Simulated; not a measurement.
in.yaml

```yaml
crystal:
  periodic: [false, false, false]
  atoms:
    - {symbol: C, position_ang: [0.000000, -0.356652, 1.647526]}
    - {symbol: Si, position_ang: [0.000000, 0.302766, 0.041878]}
    - {symbol: C, position_ang: [0.000000, -0.345459, -1.529412]}
    - {symbol: H, position_ang: [0.000000, -0.069934, -2.574356]}
basis:
  gaussian: {orbitals: cc-pVDZ}
magnetization: {spin_polarized: false, initial_magnetization: 5}
correlation: {method: ccsd_t, electrons: outside_noble_gas}
scf: {omitted_lower_state_checks: [cluster_reference]}
```

```sh
$ dft run in.yaml --threads 1 --pin off --events-out ev --progress --plain --max-ram 2393MiB
```

Log:

```
these checks for a lower state are left out or cut short: cluster_reference
495 factors; integrals over basis functions are off by at most 7.6e-4 eV
mean field evaluation 1: about -9928.4089 eV, gradient 1.2e1 eV
mean field evaluation 2: about -9928.4137 eV, gradient 1.2e1 eV
mean field evaluation 4: about -9929.8511 eV, gradient 2.7e0 eV
mean field evaluation 8: about -9930.1894 eV, gradient 7.7e-1 eV
mean field evaluation 16: about -9925.7890 eV, gradient 2.3e1 eV
mean field evaluation 32: about -9929.9768 eV, gradient 1.7e-6 eV
mean field evaluation 64: about -9929.5070 eV, gradient 4.7e0 eV
mean field evaluation 96: about -9929.7157 eV, gradient 3.2e0 eV
mean field -9930.20469913 eV, -364.9282917585 hartree, gradient 3.5e-6 eV, S^2 8.750000; 8 other end points of the search recorded, 0 dependent functions left out
7 core orbitals not correlated: weight in the atoms' cores, before any rotation towards them, 1.000 or more for the frozen orbitals, at most 0.000 for the correlated occupied ones
reference -9930.20469913 eV, -364.9282917585 hartree; 9, 4 occupied and 35, 40 virtual orbitals, 495 factors
second order -6.08445864 eV of doubles, -0.18552532 eV of singles
cycle   1  -7.09553485 eV  change   -8.2e-1 eV  update   9.9e-2
cycle   2  -7.47070080 eV  change   -3.8e-1 eV  update   4.6e-2
cycle   3  -7.56372642 eV  change   -9.3e-2 eV  update   2.8e-2
cycle   4  -7.57531096 eV  change   -1.2e-2 eV  update   1.5e-2
cycle   5  -7.58306096 eV  change   -7.7e-3 eV  update   6.9e-3
cycle   6  -7.58603620 eV  change   -3.0e-3 eV  update   4.4e-3
cycle   7  -7.58720967 eV  change   -1.2e-3 eV  update   3.2e-3
cycle   8  -7.58910622 eV  change   -1.9e-3 eV  update   2.1e-3
cycle   9  -7.58919895 eV  change   -9.3e-5 eV  update   1.2e-3
cycle  10  -7.58941258 eV  change   -2.1e-4 eV  update   5.7e-4
cycle  11  -7.58964191 eV  change   -2.3e-4 eV  update   3.0e-4
cycle  12  -7.58959450 eV  change    4.7e-5 eV  update   1.5e-4
cycle  13  -7.58954835 eV  change    4.6e-5 eV  update   8.8e-5
cycle  14  -7.58949553 eV  change    5.3e-5 eV  update   3.8e-5
cycle  15  -7.58950516 eV  change   -9.6e-6 eV  update   1.8e-5
cycle  16  -7.58951745 eV  change   -1.2e-5 eV  update   8.4e-6
perturbative correction -0.27834426 eV, -0.0102289629 hartree
Total energy: -9938.07256084 eV, -365.2174303433 hartree
Checks for a lower state left out: cluster_reference
```

The T1 diagnostic is 0.048.

Ran on 1 thread of AMD EPYC 9R14, shared host: 2.3 s wall, 0.15 GiB peak host memory.
